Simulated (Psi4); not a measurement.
# C2H5N (N-methylmethanimine): CCSD/aug-cc-pVDZ

Aim: the energy change on altering one bond length of C2H5N (N-methylmethanimine) at CCSD/aug-cc-pVDZ, from 2 runs. 

Program for the calculation: Psi4 1.11.

4 further runs of the same task are left out: 1 that didn't finish, 3 set aside as unsound or not needed.

**1. Starting point**

The species is C2H5N (8 atoms), meant as a singlet with charge 0. SMILES: `C=NC`. The shape is that of a PBE0-D4/def2-TZVP optimisation.

Bond lengths: C1–N2 1.257 Å, N2–C3 1.439 Å, C1–H4 1.100 Å, C1–H5 1.090 Å, C3–H6 1.100 Å, C3–H7 1.093 Å, C3–H8 1.093 Å. Angles: C1–N2–C3 117.9°, N2–C1–H4 123.2°, N2–C1–H5 119.4°, N2–C3–H6 113.7°, N2–C3–H7 109.0°, N2–C3–H8 109.1°, H4–C1–H5 117.3°, H6–C3–H7 109.1°, H6–C3–H8 109.1°, H7–C3–H8 106.7°.

**2. A single-point energy at CCSD/aug-cc-pVDZ**

c2h5n.xyz

```xyz
8
C2H5N
C     -0.710300     0.748600    -0.789300
N      0.446000     0.313400    -0.558400
C      0.623700    -0.564000     0.568100
H     -1.585200     0.492200    -0.173900
H     -0.872600     1.413800    -1.636900
H     -0.302900    -0.759200     1.127700
H      1.036200    -1.514100     0.218000
H      1.365100    -0.130600     1.244700
```

c2h5n_ase.py

```python
import numpy as np
from ase.calculators.psi4 import Psi4
from ase.io import read

mol = read('c2h5n.xyz')
calc = Psi4(atoms=mol, method='ccsd', basis='aug-cc-pVDZ', memory='1600MB', num_threads=1, charge=0, multiplicity=1, label='c2h5n')
calc.psi4.set_options({'puream': True, 'e_convergence': 1e-09, 'd_convergence': 1e-08, 'scf_type': 'pk', 'num_frozen_docc': 3})
mol.calc = calc

print(f'energy: {mol.get_potential_energy():.6f} eV')
```

The run is started by

```console
$ python c2h5n_ase.py
```

c2h5n.dat, shortened:

```text
[...]
  Running in c1 symmetry.
[...]
  Nuclear repulsion =   72.513254301366899
[...]
  Multiplicity = 1
[...]
  Nalpha       = 12
  Nbeta        = 12
[...]
    Number of basis functions: 114
[...]
   @RHF iter   1:  -132.97782517766422   -6.61683e-01   3.52181e-03 ADIIS/DIIS
[...]
   @RHF iter  11:  -133.08039202436260   -2.86775e-11   8.18506e-09 DIIS
[...]
    Orbital Energies [Eh]
    ---------------------
    Doubly Occupied:
       1A    -15.573373     2A    -11.279982     3A    -11.255281
       4A     -1.237303     5A     -0.962575     6A     -0.794785
       7A     -0.658041     8A     -0.632708     9A     -0.590829
      10A     -0.530628    11A     -0.420463    12A     -0.408381
[...]
  @RHF Final Energy:  -133.08039202436260
   => Energetics <=
    Nuclear Repulsion Energy =             72.5132543013668993
    One-Electron Energy =                -322.4985963966972236
    Two-Electron Energy =                 116.9049500709677432
    Total Energy =                       -133.0803920243625953
[...]
 Multipole Moments:
 ------------------------------------------------------------------------------------
     Multipole            Electronic (a.u.)      Nuclear  (a.u.)        Total (a.u.)
 ------------------------------------------------------------------------------------
 L = 1.  Multiply by 2.5417464519 to convert [e a0] to [Debye]
 Dipole X            :          0.2801876           -0.8654080           -0.5852204
 Dipole Y            :          1.0174027           -1.1317762           -0.1143734
 Dipole Z            :         -1.4539873            1.7868560            0.3328686
 Magnitude           :                                                    0.6829097
[...]
      * MP2 total energy                      = -133.542032762214177
[...]
      * CCSD total energy                     = -133.576460156056640
```

On the terminal:

```text
energy: -3634.800621 eV
```

It took 51 s on 1 thread of Intel Xeon 6975P-C (Granite Rapids), shared host; peak memory 1.3 GiB.

**3. The distorted shape**

c2h5n.xyz

```xyz
8
C2H5N
C     -0.579027     0.787071    -0.881637
N      0.577273     0.351871    -0.650737
C      0.754973    -0.525529     0.475763
H     -1.585200     0.492200    -0.173900
H     -0.741327     1.452271    -1.729237
H     -0.171627    -0.720729     1.035363
H      1.167473    -1.475629     0.125663
H      1.496373    -0.092129     1.152363
```

calc.py

```python
import psi4

psi4.set_memory('1600 MB')
psi4.set_num_threads(1)
psi4.set_output_file('psi4.out', False)

with open('c2h5n.xyz') as f:
    atoms = ''.join(f.readlines()[2:])
molecule = psi4.geometry('0 1\n' + atoms + 'symmetry c1\nno_reorient\nno_com')

psi4.set_options({
    'reference': 'rhf',
    'puream': True,
    'e_convergence': 1e-09,
    'd_convergence': 1e-08,
    'scf_type': 'pk',
    'num_frozen_docc': 3,
})

energy_value = psi4.energy("ccsd/aug-cc-pVDZ")
print(f'ccsd/aug-cc-pVDZ energy: {energy_value:.10f} Eh')
```

The run is started by

```console
$ python calc.py
```

psi4.out, shortened:

```text
[...]
  Running in c1 symmetry.
[...]
  Nuclear repulsion =   71.958024517231337
[...]
  Multiplicity = 1
[...]
  Nalpha       = 12
  Nbeta        = 12
[...]
    Number of basis functions: 114
[...]
   @RHF iter   1:  -132.95955359802943   -7.14394e-01   3.59692e-03 DIIS/ADIIS
[...]
   @RHF iter  11:  -133.06620325046651   -2.31353e-11   9.04954e-09 DIIS
[...]
    Orbital Energies [Eh]
    ---------------------
    Doubly Occupied:
       1A    -15.577398     2A    -11.297875     3A    -11.256588
       4A     -1.238922     5A     -0.962089     6A     -0.779017
       7A     -0.649749     8A     -0.621145     9A     -0.592236
      10A     -0.524546    11A     -0.423120    12A     -0.406177
[...]
  @RHF Final Energy:  -133.06620325046651
   => Energetics <=
    Nuclear Repulsion Energy =             71.9580245172313369
    One-Electron Energy =                -321.3907264507291188
    Two-Electron Energy =                 116.3664986830312813
    Total Energy =                       -133.0662032504665149
[...]
 Multipole Moments:
 ------------------------------------------------------------------------------------
     Multipole            Electronic (a.u.)      Nuclear  (a.u.)        Total (a.u.)
 ------------------------------------------------------------------------------------
 L = 1.  Multiply by 2.5417464519 to convert [e a0] to [Debye]
 Dipole X            :        -10.4633139            9.9442661           -0.5190478
 Dipole Y            :         -7.0778210            6.9699392           -0.1078818
 Dipole Z            :         12.7383894          -12.4346833            0.3037061
 Magnitude           :                                                    0.6109718
[...]
      * MP2 total energy                      = -133.531525219994393
[...]
      * CCSD total energy                     = -133.566062573431367
```

Standard output:

```text
ccsd/aug-cc-pVDZ energy: -133.5660625734 Eh
```

Wall time 47 s (1 thread of Intel Xeon 6975P-C (Granite Rapids), shared host); peak memory 1.3 GiB.

**4. What came out**

Level: CCSD/aug-cc-pVDZ, 3 core orbitals frozen.

```
                                                         quantity          value
                                        first shape: total energy  -133.57646 Eh
                 first shape: HOMO energy (Hartree–Fock orbitals)      -11.11 eV
                 first shape: LUMO energy (Hartree–Fock orbitals)        0.98 eV
               first shape: HOMO–LUMO gap (Hartree–Fock orbitals)       12.09 eV
         first shape: correlation energy (3 core orbitals frozen)     -496.1 mEh
                                       first shape: T1 diagnostic          0.012
                                    distorted shape: total energy  -133.56606 Eh
             distorted shape: HOMO energy (Hartree–Fock orbitals)      -11.05 eV
             distorted shape: LUMO energy (Hartree–Fock orbitals)        1.00 eV
           distorted shape: HOMO–LUMO gap (Hartree–Fock orbitals)       12.05 eV
     distorted shape: correlation energy (3 core orbitals frozen)     -499.9 mEh
                                   distorted shape: T1 diagnostic          0.012
energy change with the C1–H4 bond stretched from 1.100 to 1.265 Å       0.283 eV
```

In words: With the C1–H4 bond stretched from 1.100 to 1.265 Å the energy rises by 0.28 eV (6.5 kcal/mol). The first shape isn't relaxed at this level, so the change isn't measured from a minimum.
